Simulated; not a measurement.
# One shape, several levels: singlet OH−

Wanted: a comparison of 6 runs (r2SCAN/3-21G, B2PLYP/cc-pVDZ, B3LYP/cc-pVDZ, PBE0/cc-pVDZ, r2SCAN/cc-pVDZ, FCI/3-21G) of singlet OH−. 

The results are computed with an electronic-structure code.

60 further runs of the same task are left out: 60 set aside as unsound or not needed.

## 1. Starting point

The species is OH− (2 atoms), meant as a singlet with charge -1. As SMILES of the parent species, `[OH]`. The shape is that of a PBE0-D4/def2-TZVP optimisation. That shape belongs to the parent species and isn't relaxed for this state.

Bond lengths: O1–H2 0.973 Å.

## 2. A single-point energy at r2SCAN/3-21G (run 1)

Contents of in.yaml:

```yaml
crystal:
  periodic: [false, false, false]
  atoms:
    - symbol: O
      position_ang: [0.415880, -0.133150, 0.214550]
    - symbol: H
      position_ang: [-0.415880, 0.133150, -0.214550]
basis:
  gaussian: {orbitals: 3-21G.json}
hamiltonian: {xc: r2scan}
total_charge: -1
accuracy: high
```

The basis set 3-21G is read from a file made from the Basis Set Exchange's data (not shown).

Command:

```console
dft run in.yaml --threads 1 --pin off --max-ram 3480MiB --events-out events.jsonl --progress --plain --runs-dir runs
```

The program printed:

```text
Warning: RAYON_NUM_THREADS=1 ignored (pool sized by the plan → 1); use --threads N
Functional definition: r2SCAN
  name "r2SCAN"
  parameter k0 = 0.174
  parameter k1 = 0.065
  parameter a1 = 4.9479
  exchange = r2scan_x(k0 = k0, k1 = k1, a1 = a1)
  correlation = r2scan_c
150 factors; integrals over basis functions are off by at most 5.3e-9 eV
mean field evaluation 1: about -2046.0702 eV, gradient 1.5e1 eV
mean field evaluation 2: about -2046.0398 eV, gradient 1.6e1 eV
mean field evaluation 4: about -2046.4091 eV, gradient 1.5e-1 eV
mean field evaluation 8: about -2046.4033 eV, gradient 1.6e-3 eV
mean field evaluation 16: about -2046.4033 eV, gradient 6.3e-8 eV
mean field -2046.40325118 eV, -75.2039323789 hartree, gradient 6.3e-8 eV, S^2 0.000000; 0 other end points of the search recorded, 0 dependent functions left out
reference -2046.40325136 eV, -75.2039323855 hartree; 5, 5 occupied and 6, 6 virtual orbitals, 150 factors
Total energy: -2046.40325136 eV, -75.2039323855 hartree
```

It took 0.7 s on 1 thread of Arm Neoverse V1, shared host.

## 3. The energy at B2PLYP/cc-pVDZ (run 2)

Contents of job.yaml:

```yaml
basis:
  gaussian: {orbitals: cc-pVDZ}
crystal:
  periodic: [false, false, false]
  atoms:
    - {symbol: O, position_ang: [0.415880, -0.133150, 0.214550]}
    - {symbol: H, position_ang: [-0.415880, 0.133150, -0.214550]}
total_charge: -1
hamiltonian: {xc: {name: B2PLYP}}
correlation: {frozen_orbitals: {H: 0, O: 1}}
accuracy: high
```

Command:

```console
dft run job.yaml --threads 1 --pin off --max-ram 3480MiB --events-out events.jsonl --progress --plain --runs-dir runs
```

The program printed (excerpt; [...] marks lines left out):

```text
Warning: RAYON_NUM_THREADS=1 ignored (pool sized by the plan → 1); use --threads N
Functional definition: B2PLYP
  name "B2PLYP"
[...]
305 factors; integrals over basis functions are off by at most 2.2e-9 eV
[...]
mean field -2056.92627443 eV, -75.5906463507 hartree, gradient 2.2e-9 eV, S^2 0.000000; 0 other end points of the search recorded, 0 dependent functions left out
1 core orbitals not correlated: weight in the atoms' cores, before any rotation towards them, 1.000 or more for the frozen orbitals, at most 0.000 for the correlated occupied ones
reference -2056.92628748 eV, -75.5906468302 hartree; 4, 4 occupied and 14, 14 virtual orbitals, 305 factors
second order -6.29604648 eV of doubles, -0.00000000 eV of singles
Total energy: -2058.62622003 eV, -75.6531181991 hartree
```

Wall time 0.46 s (1 thread of Arm Neoverse V1, shared host).

Runs 3 to 5 aren't shown in full; the table further down has their settings and results.

## 4. A single-point energy at FCI/3-21G (run 6)

in.yaml: that of step 2 with these lines changed.

```diff
@@ -8,5 +8,8 @@
 basis:
-  gaussian: {orbitals: 3-21G.json}
-hamiltonian: {xc: r2scan}
+  gaussian:
+    orbitals: 3-21G.json
 total_charge: -1
+correlation:
+  method: fci
+  frozen_orbitals: {H: 0, O: 1}
 accuracy: high
```

The basis set 3-21G is read from a file made from the Basis Set Exchange's data (not shown).

Command:

```console
dft run in.yaml --threads 1 --pin off --max-ram 3480MiB --events-out events.jsonl --progress --plain --runs-dir runs
```

The program printed:

```text
Warning: RAYON_NUM_THREADS=1 ignored (pool sized by the plan → 1); use --threads N
Functional definition: HF
  name "HF"
  exchange = exact_x
  correlation = 0
150 factors; integrals over basis functions are off by at most 5.3e-9 eV
mean field evaluation 1: about -2036.7350 eV, gradient 1.2e1 eV
mean field evaluation 2: about -2036.7342 eV, gradient 1.2e1 eV
mean field evaluation 4: about -2037.2236 eV, gradient 9.6e-1 eV
mean field evaluation 8: about -2037.2259 eV, gradient 1.3e-3 eV
mean field -2037.22592534 eV, -74.8666718750 hartree, gradient 2.5e-8 eV, S^2 0.000000; 0 other end points of the search recorded, 0 dependent functions left out
1 core orbitals not correlated: weight in the atoms' cores, before any rotation towards them, 1.000 or more for the frozen orbitals, at most 0.000 for the correlated occupied ones
reference -2037.22592534 eV, -74.8666718750 hartree; 4, 4 occupied and 6, 6 virtual orbitals, 150 factors
state -2040.38525536 eV, -74.9827751116 hartree
Total energy: -2040.38525536 eV, -74.9827751116 hartree
```

Run time: 0.52 s. Hardware: 1 thread of Arm Neoverse V1, shared host.

## 5. All runs side by side

| run | level | frozen core orbitals | energy (Eh) | wall time |
| --- | --- | --- | --- | --- |
| 1 | r2SCAN/3-21G | – | -75.203932 | 0.7 s |
| 2 | B2PLYP/cc-pVDZ | 1 | -75.653118 | 0.46 s |
| 3 | B3LYP/cc-pVDZ | – | -75.721130 | 0.34 s |
| 4 | PBE0/cc-pVDZ | – | -75.639551 | 0.32 s |
| 5 | r2SCAN/cc-pVDZ | – | -75.683028 | 0.82 s |
| 6 | FCI/3-21G | 1 | -74.982775 | 0.52 s |

## 6. Summary of results

| quantity | value |
| --- | --- |
| run 6: total energy | -74.98278 Eh |
| run 6: correlation energy (1 core orbital frozen) | -116.1 mEh |

What this shows: Totals of different functionals can't be ranked against each other. All runs together took 3.2 s, the longest 0.82 s.
